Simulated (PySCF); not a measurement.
# C2H3N3 (1H-1,2,4-triazole): levels of theory compared

Aim: a comparison of 6 runs (HF/STO-3G, HF/3-21G, B3LYP/6-31G*, B2PLYP/def2-SVP, wB97M-V/def2-SVP, SCS-MP2/def2-SVP) of C2H3N3 (1H-1,2,4-triazole). 

Program for the calculation: PySCF 2.14.0.

1 further run of the same task is left out (set aside as unsound or not needed).

### Step 1. The system as given

C2H3N3 has 8 atoms, charge 0, and is taken as a singlet. As SMILES, `c1nc[nH]n1`. The C3–H7 distance was set to 2.375 Å, away from the relaxed value. At this shape a bond of the SMILES string is far longer than usual.

Bond lengths: C1–N2 1.355 Å, N2–C3 1.313 Å, C3–N4 1.340 Å, C1–N5 1.316 Å, N4–N5 1.340 Å, C1–H6 1.079 Å, N4–H8 1.005 Å. Angles: C1–N2–C3 102.7°, N2–C1–N5 115.0°, N2–C3–N4 109.8°, C3–N4–N5 110.5°, C1–N5–N4 102.0°, N2–C1–H6 123.3°, N5–C1–H6 121.6°, C3–N4–H8 129.4°, N5–N4–H8 120.1°.

### Step 2. The energy at HF/STO-3G (run 1)

calc.py reads:

```python
from pyscf import gto, scf

mol = gto.Mole()
mol.atom = '''
C     -3.035785     3.317365    -0.896246
N     -0.585074     3.038574    -0.208896
C     -0.327165     0.573747    -0.099840
N     -2.520740    -0.544234    -0.694348
N     -4.288408     1.192595    -1.213285
H     -3.922557     5.133316    -1.170823
H      3.398994    -1.686751     0.972831
H     -2.946174    -2.393765    -0.784998
'''
mol.basis = 'sto-3g'
mol.verbose = 3
mol.spin = 0
mol.unit = 'bohr'
mol.charge = 0
mol.max_memory = 1860
mol.build()

hf = scf.RHF(mol)
hf.conv_tol = 1e-10
hf.kernel()
if not hf.converged:
    hf = hf.newton().run(hf.mo_coeff, hf.mo_occ)

etot = hf.e_tot
print('E = %.10f Eh' % etot)
```

Run with:

```console
$ OMP_NUM_THREADS=1 python calc.py
```

The program printed:

```text
converged SCF energy = -237.409406529977
E = -237.4094065300 Eh
```

Run time: 1.3 s. Hardware: 1 thread of Intel Xeon at 2.70GHz, shared host; peak memory 0.1 GiB.

### Step 3. The energy at HF/3-21G (run 2)

calc.py reads:

```python
from pyscf import gto, scf

mol = gto.M(
    atom='''
C     -1.606468     1.755474    -0.474273
N     -0.309608     1.607944    -0.110543
C     -0.173128     0.303614    -0.052833
N     -1.333918    -0.287996    -0.367433
N     -2.269328     0.631094    -0.642043
H     -2.075728     2.716434    -0.619573
H      1.798670    -0.892590     0.514800
H     -1.559048    -1.266726    -0.415403
''',
    verbose=3,
    basis='3-21g',
    spin=0,
    max_memory=1860,
)

mf = scf.RHF(mol)
mf.conv_tol = 1e-10
mf.kernel()
if not mf.converged:
    mf = mf.newton().run(mf.mo_coeff, mf.mo_occ)

etot = mf.e_tot
print('E(%s) = %.9f' % ('HF', etot))
```

Run with:

```console
$ OMP_NUM_THREADS=1 python calc.py
```

The program printed:

```text
converged SCF energy = -239.18589312162
E(HF) = -239.185893122
```

It took 1.1 s on 1 thread of Intel Xeon at 2.70GHz, shared host; peak memory 0.11 GiB.

Runs 3 to 5 aren't shown in full; the table further down has their settings and results.

### Step 4. A single-point energy at SCS-MP2/def2-SVP (run 6)

input.py reads:

```python
from pyscf import gto, mp

system = gto.M(
    atom='''
C   -1.606468   1.755474  -0.474273
N   -0.309608   1.607944  -0.110543
C   -0.173128   0.303614  -0.052833
N   -1.333918  -0.287996  -0.367433
N   -2.269328   0.631094  -0.642043
H   -2.075728   2.716434  -0.619573
H    1.798670  -0.892590   0.514800
H   -1.559048  -1.266726  -0.415403
''',
    verbose=4,
    max_memory=1860,
    basis='def2-svp',
)

calc0 = system.RHF()
calc0.conv_tol = 1e-10
calc0.kernel()
if not calc0.converged:
    calc0 = calc0.newton().run(calc0.mo_coeff, calc0.mo_occ)

pt = mp.MP2(calc0, frozen=5).run()
e_final = calc0.e_tot + 1.2 * pt.e_corr_os + pt.e_corr_ss / 3
print('E(%s) = %.9f' % ('SCS-MP2', e_final))
```

Run with:

```console
$ OMP_NUM_THREADS=1 python input.py
```

The program printed:

```text
PySCF version 2.14.0

[... 68 lines left out ...]
converged SCF energy = -240.386887758797
[... 1 line left out ...]
******** <class 'pyscf.mp.mp2.RMP2'> ********
nocc = 13, nmo = 80
frozen orbitals 5
E(RMP2) = -241.171742589899  E_corr = -0.784854831102456
E(SCS-RMP2) = -241.148721633396  E_corr = -0.761833874598865
E_corr(same-spin) = -0.207682987758556
E_corr(oppo-spin) = -0.5771718433439
E(SCS-MP2) = -241.148721633
```

Wall time 2.5 s (1 thread of Intel Xeon at 2.70GHz, shared host); peak memory 0.2 GiB.

### Step 5. The series

```
run                               level  integration grid  frozen core orbitals  energy (Eh)  dipole moment (D) of the reference  HOMO energy (eV)  LUMO energy (eV)  wall time
  1                           HF/STO-3G                 –                     –  -237.409407                                3.30             -8.05              1.47      1.3 s
  2                            HF/3-21G                 –                     –  -239.185893                                2.94            -10.57             -0.86      1.1 s
  3  B3LYP/6-31G* (spherical functions)                 5                     –  -242.051856                                2.24             -7.66             -4.28       26 s
  4                     B2PLYP/def2-SVP                 5                     5  -241.641216                                2.42             -9.03             -3.12       27 s
  5                    wB97M-V/def2-SVP                 5                     –  -241.792982                                2.46            -10.19             -2.23    2.5 min
  6                    SCS-MP2/def2-SVP                 –                     5  -241.148722                                2.59            -10.64             -1.11      2.5 s
```

### Step 6. Summary of results

```
                                          quantity          value
                               run 6: total energy  -241.14872 Eh
       run 6: dipole moment (Hartree–Fock density)         2.59 D
        run 6: HOMO energy (Hartree–Fock orbitals)      -10.64 eV
        run 6: LUMO energy (Hartree–Fock orbitals)       -1.11 eV
      run 6: HOMO–LUMO gap (Hartree–Fock orbitals)        9.52 eV
run 6: correlation energy (5 core orbitals frozen)     -761.8 mEh
```

**Reading.** Over runs 1, 2, 3, 4, 5 the dipole moment (its size) runs from 2.24 D (B3LYP/6-31G*) to 3.30 D (HF/STO-3G). The two ends differ in method and basis. Over runs 1, 2, 3, 4, 5 the HOMO–LUMO gap runs from 3.38 eV (B3LYP/6-31G*) to 9.71 eV (HF/3-21G). Totals of different functionals can't be ranked against each other. In run 1 the basis is minimal, so the values are rough. In runs 1, 2, 3, 4, 5, 6 a closed-shell determinant meets a far-stretched bond, which it describes badly. All runs together took 3.5 min, the longest 2.5 min.
